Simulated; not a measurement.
Input file for the program: U-r2SCAN/cc-pV(T+d)Z on SiH4 (SMILES [SiH4]), a point of a bond scan (R = 4.737 Å). Files ending in .json are basis or fitting sets from the Basis Set Exchange.

Input:
```yaml
crystal:
  periodic: [false, false, false]
  atoms:
    - {symbol: Si, position_ang: [0.00000000, -0.00000000, -0.00000000]}
    - {symbol: H, position_ang: [-0.58765034, -3.66831642, -2.93873984]}
    - {symbol: H, position_ang: [-0.73864197, 1.17247397, -0.52050995]}
    - {symbol: H, position_ang: [1.44017280, 0.32787109, 0.09808491]}
    - {symbol: H, position_ang: [-0.51789009, -0.35399618, 1.34078124]}
basis:
  gaussian:
    orbitals: cc-pV_T+d_Z.json
hamiltonian:
  xc: {name: r2SCAN}
magnetization: {spin_polarized: true, initial_magnetization: 0}
```

The head of its log:

```
WARN dft: RAYON_NUM_THREADS=1 ignored (pool sized by the plan → 1); use --threads N
Functional definition: r2SCAN
integrals: 0.02 GiB planned
538 factors; their error is unknown
mean field: 0.24 GiB planned
mean field evaluation 1: about -7931.3305 eV, gradient 1.5e1 eV
mean field evaluation 2: about -7923.4854 eV, gradient 2.5e1 eV
```

Problem. What total energy does the run end on?

Solution. -291.7123 hartree. Its determinant has ⟨S²⟩ = 1.00, a mixture of spin states.
